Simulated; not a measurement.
**Antifluorite Na2Se: band gap by level of theory**

No measured gap is used here.

### Question
Put these levels in order of the band gap that they give for antifluorite Na2Se, smallest first: G0W0@HSE06, G0W0@r²SCAN, LDA, r²SCAN+rVV10.

### Answer
LDA (2.04 eV), r²SCAN+rVV10 (2.63 eV), G0W0@r²SCAN (4.01 eV), G0W0@HSE06 (4.22 eV)

LDA and r²SCAN+rVV10 are each at their own relaxed cell (LDA 24.44, r²SCAN+rVV10 25.64 Å³/atom).

Computed values are for a static lattice. Spin–orbit coupling is included only where a level's name says +SOC; with heavier elements it mostly lowers gaps and can invert bands.  A ± on a computed value is a rough bar: the spread of its extrapolation, a floor set from checks against published values, or a statistical error. G0W0@HSE06: GW on a hybrid start was not checked against another program. Both G0W0 values are at the measured cell; LDA at the level's own relaxed cell; r²SCAN+rVV10 at the level's own equilibrium cell. Cutoffs differ between the levels. The program's density-functional and Hartree–Fock values are scalar-relativistic unless marked +SOC, with PAW data made under PBE.
